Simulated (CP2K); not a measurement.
**C3H4F2 (SMILES C/C(F)=C\F) at 4 levels**

We compute a comparison of 4 runs (AM1, GFN2-xTB, PM6, GFN1-xTB) of C3H4F2. 

The calculation is run with CP2K 2026.2.

1 further run of the same task is left out (set aside as unsound or not needed).

**1. The system as given**

The species is C3H4F2 (9 atoms), meant as a singlet with charge 0. SMILES: `C/C(F)=C\F`. One bond was lengthened or shortened from a relaxed shape.

Bond lengths: C1–C2 1.476 Å, C2–F3 1.346 Å, C2–C4 1.521 Å, C4–F5 1.339 Å, C1–H6 1.089 Å, C1–H7 1.093 Å, C1–H8 1.093 Å, C4–H9 1.082 Å. Some angles: C1–C2–F3 114.4°, C1–C2–C4 128.4°, F3–C2–C4 117.1°, C2–C4–F5 120.9°, C2–C1–H6 110.3°, C2–C1–H7 110.4°, C2–C1–H8 110.3°, C2–C4–H9 124.5°, F5–C4–H9 114.6°, H6–C1–H7 109.0°.

**2. A single-point energy at AM1 (run 1)**

The input, molecule.inp:

```
&GLOBAL
 PROJECT molecule
 RUN_TYPE ENERGY
 PRINT_LEVEL MEDIUM
&END GLOBAL

&FORCE_EVAL
 METHOD QS
 &DFT
  &QS
   METHOD AM1
   EPS_DEFAULT 1.0E-10
   &SE
    &COULOMB
     CUTOFF [angstrom] 50
     RC_RANGE [angstrom] 0
    &END COULOMB
    &EXCHANGE
     CUTOFF [angstrom] 50
     RC_RANGE [angstrom] 0
    &END EXCHANGE
   &END SE
  &END QS
  &POISSON
   PERIODIC NONE
   POISSON_SOLVER ANALYTIC
  &END POISSON
  &SCF
   SCF_GUESS ATOMIC
   EPS_SCF 1.0E-06
   MAX_SCF 80
   &DIAGONALIZATION
    ALGORITHM STANDARD
   &END DIAGONALIZATION
   &MIXING
    METHOD DIRECT_P_MIXING
    ALPHA 0.4
   &END MIXING
  &END SCF
  &PRINT
   &MOMENTS
    PERIODIC F
    REFERENCE COM
    MAX_MOMENT 1
   &END MOMENTS
   &MO ON
    ENERGIES T
    OCCUPATION_NUMBERS T
    NDIGITS 6
    &EACH
     QS_SCF 0
    &END EACH
    ADD_LAST NUMERIC
   &END MO
   &HIRSHFELD OFF
   &END HIRSHFELD
  &END PRINT
 &END DFT
 &SUBSYS
  &CELL
   ABC 13.4 13.8 13.3
   PERIODIC NONE
  &END CELL
  &COORD
   C      0.014583    -1.035830    -0.820196
   C      0.561783     0.063570    -0.002196
   F      1.902083     0.176370    -0.045896
   C     -0.190800     1.061800     0.864700
   F     -1.525900     1.018200     0.962800
   H     -1.070717    -1.064330    -0.736396
   H      0.422483    -1.994930    -0.489896
   H      0.287183    -0.900330    -1.870396
   H      0.276900     1.847900     1.441900
  &END COORD
  &TOPOLOGY
   &CENTER_COORDINATES
   &END CENTER_COORDINATES
  &END TOPOLOGY
 &END SUBSYS
&END FORCE_EVAL
```

Run with:

```sh
$ OMP_NUM_THREADS=1 cp2k.psmp -i molecule.inp -o molecule.out
```

The program printed:

```text
CP2K| version string:                                       CP2K version 2026.2
[...]
 GLOBAL| Method name                                                        CP2K
[...]
 GLOBAL| Run type                                                         ENERGY
[...]
                             - Atoms:                                          9
[...]
                             - Spherical basis functions:                     24
[...]
 Number of electrons:                                                         30
[...]
     1 P_Mix/Diag. 0.40E+00    0.0     0.82374842       -45.0188386439 -4.50E+01
[...]
    16 DIIS/Diag.  0.33E-06    0.0     0.00000026       -51.7639285235 -5.74E-12
  *** SCF run converged in    16 steps ***
  Core-core repulsion energy [eV]:                           2215.74513091148719
  Core Hamiltonian energy [eV]:                             -2296.08721606251493
  Two-electron integral energy [eV]:                        -2656.45208764814242
  Electronic energy [eV]:                                   -3624.31325988658637
  Total energy [eV]:                                        -1408.56812897509917
  Atomic reference energy [eV]:                              1405.52145080766718
  Heat of formation [kcal/mol]:                               -70.25807317500418
[...]
 SE_DIPOLE| Moment [Debye]          0.07886672       0.40654135       0.31490369
 SE_DIPOLE| Derivative [a.u.]       0.00000000       0.00000000       0.00000000
 ENERGY| Total FORCE_EVAL ( QS ) energy [hartree]            -51.763928523455803
[...]
```

It took 0.2 s on 1 thread of Arm Neoverse V2, shared host.

**3. The energy at GFN2-xTB (run 2)**

The input, molecule.inp:

```
&GLOBAL
   PROJECT molecule
   RUN_TYPE ENERGY
   PRINT_LEVEL MEDIUM
&END

&FORCE_EVAL
   METHOD Quickstep
   &DFT
      CHARGE 0
      MULTIPLICITY 1
      # Quickstep
      &QS
         METHOD XTB
         EPS_DEFAULT 1.0E-10
         &XTB
            GFN_TYPE TBLITE
            &TBLITE
               METHOD GFN2
            &END
            CHECK_ATOMIC_CHARGES F
         &END
      &END
      &POISSON
         PERIODIC NONE
         POISSON_SOLVER ANALYTIC
      &END
      &SCF
         SCF_GUESS ATOMIC
         EPS_SCF 1.0E-07
         MAX_SCF 150
         ADDED_MOS 8
         &DIAGONALIZATION
            ALGORITHM STANDARD
         &END
         &MIXING
            METHOD DIRECT_P_MIXING
            ALPHA 0.4
         &END
         &SMEAR ON
            METHOD FERMI_DIRAC
            ELECTRONIC_TEMPERATURE [K] 300
         &END
      &END
      &PRINT
         &MOMENTS
            PERIODIC F
            REFERENCE COM
            MAX_MOMENT 1
         &END
         &MO ON
            ENERGIES T
            OCCUPATION_NUMBERS T
            NDIGITS 6
            &EACH
               QS_SCF 0
            &END
            ADD_LAST NUMERIC
         &END
         &HIRSHFELD OFF
         &END
      &END
   &END
   # atoms, cell and kinds
   &SUBSYS
      # box in angstrom
      &CELL
         ABC [angstrom] 19.4 19.8 19.3
         PERIODIC NONE
      &END
      &COORD
         UNIT bohr
         C      0.0275579    -1.9574350    -1.5499458
         C      1.0616160     0.1201299    -0.0041498
         F      3.5944159     0.3332910    -0.0867309
         C     -0.3605597     2.0065112     1.6340462
         F     -2.8835331     1.9241191     1.8194283
         H     -2.0233619    -2.0112922    -1.3915868
         H      0.7983772    -3.7698713    -0.9257693
         H      0.5426972    -1.7013771    -3.5345362
         H      0.5232652     3.4920249     2.7247961
      &END
      &TOPOLOGY
         &CENTER_COORDINATES
         &END
      &END
   &END
&END
```

Run with:

```sh
$ OMP_NUM_THREADS=1 cp2k.psmp -i molecule.inp -o molecule.out
```

The program printed:

```text
CP2K| version string:                                       CP2K version 2026.2
[...]
 GLOBAL| Method name                                                        CP2K
[...]
 GLOBAL| Run type                                                         ENERGY
[...]
                             - Atoms:                                          9
[...]
                             - Spherical basis functions:                     24
[...]
 Number of electrons:                                                         30
[...]
  *** SCF run converged in    14 steps ***
[...]
  Fermi energy:                                                -0.30130195647753
[...]
 TB_DIPOLE| Moment [Debye]         -0.13453438      -0.97463291      -0.75999080
 TB_DIPOLE| Derivative [a.u.]       0.00000000       0.00000000       0.00000000
[...]
 ENERGY| Total FORCE_EVAL ( QS ) energy [hartree]            -17.865861839157549
[...]
```

Run time: 0.22 s. Hardware: 1 thread of Arm Neoverse V2, shared host.

Run 3 isn't shown in full; the table further down has it.

**4. A single-point energy at GFN1-xTB (run 4)**

The input, job.inp:

```
&GLOBAL
 PROJECT job
 RUN_TYPE ENERGY
 PRINT_LEVEL MEDIUM
&END GLOBAL

&FORCE_EVAL
 METHOD QS
 &DFT
  CHARGE 0
  MULTIPLICITY 1
  &QS
   METHOD XTB
   EPS_DEFAULT 1.0E-10
   &XTB
    GFN_TYPE 1
    CHECK_ATOMIC_CHARGES F
   &END XTB
  &END QS
  &POISSON
   PERIODIC NONE
   POISSON_SOLVER ANALYTIC
  &END POISSON
  &SCF
   SCF_GUESS ATOMIC
   EPS_SCF 1.0E-07
   MAX_SCF 50
   &OT ON
    MINIMIZER DIIS
    PRECONDITIONER FULL_SINGLE_INVERSE
   &END OT
   &OUTER_SCF
    EPS_SCF 1.0E-07
    MAX_SCF 10
   &END OUTER_SCF
  &END SCF
  &PRINT
   &MOMENTS
    PERIODIC F
    REFERENCE COM
    MAX_MOMENT 1
   &END MOMENTS
   &MO_CUBES
    NLUMO 3
    NHOMO -1
    WRITE_CUBE F
   &END MO_CUBES
   &HIRSHFELD OFF
   &END HIRSHFELD
  &END PRINT
 &END DFT
 &SUBSYS
  &CELL
   ABC [angstrom] 19.4 19.8 19.3
   PERIODIC NONE
  &END CELL
  &COORD
   C      0.014583    -1.035830    -0.820196
   C      0.561783     0.063570    -0.002196
   F      1.902083     0.176370    -0.045896
   C     -0.190800     1.061800     0.864700
   F     -1.525900     1.018200     0.962800
   H     -1.070717    -1.064330    -0.736396
   H      0.422483    -1.994930    -0.489896
   H      0.287183    -0.900330    -1.870396
   H      0.276900     1.847900     1.441900
  &END COORD
  &TOPOLOGY
   &CENTER_COORDINATES
   &END CENTER_COORDINATES
  &END TOPOLOGY
 &END SUBSYS
&END FORCE_EVAL
```

Run with:

```sh
$ OMP_NUM_THREADS=1 cp2k.psmp -i job.inp -o job.out
```

The program printed:

```text
CP2K| version string:                                       CP2K version 2026.2
[...]
 GLOBAL| Method name                                                        CP2K
[...]
 GLOBAL| Run type                                                         ENERGY
[...]
                             - Atoms:                                          9
[...]
                             - Spherical basis functions:                     28
[...]
 Number of electrons:                                                         30
[...]
     1 OT DIIS     0.80E-01    0.0     0.07160513       -18.6576178420 -1.87E+01
[...]
    15 OT DIIS     0.80E-01    0.0     0.00000006       -18.7235782471 -3.45E-13
  *** SCF run converged in    15 steps ***
[...]
 TB_DIPOLE| Moment [Debye]         -0.11002470      -0.76116737      -0.59309760
 TB_DIPOLE| Derivative [a.u.]       0.00000000       0.00000000       0.00000000
[...]
 ENERGY| Total FORCE_EVAL ( QS ) energy [hartree]            -18.723578247114755
[...]
```

Run time: 0.38 s. Hardware: 1 thread of Arm Neoverse V2, shared host.

**5. Overview of the runs**

```
run     level  SCF convergence threshold  iteration cap  energy (Eh)  dipole moment (D)  HOMO energy (eV)  wall time
  1       AM1                      1e-06             80   -51.763929               0.52             -8.96      0.2 s
  2  GFN2-xTB                      1e-07            150   -17.865862               1.24            -10.69     0.22 s
  3       PM6                      1e-07             80   -50.081283               1.11             -9.41     0.24 s
  4  GFN1-xTB                      1e-07             50   -18.723578               0.97            -11.25     0.38 s
```

**6. What came out**

| quantity | value |
| --- | --- |
| run 4: total energy | -18.72358 Eh |
| run 4: dipole moment (from atomic charges alone) | 0.97 D |
| run 4: HOMO energy | -11.25 eV |
| run 4: dispersion energy | -5.58 kJ/mol |

What this shows: The dipole moment (its size) runs from 0.52 D (AM1) to 1.24 D (GFN2-xTB). Some of these are taken from atomic charges alone. Force-field and semi-empirical energies have zeros of their own, so their totals don't compare. All runs together took 1 s, the longest 0.38 s.
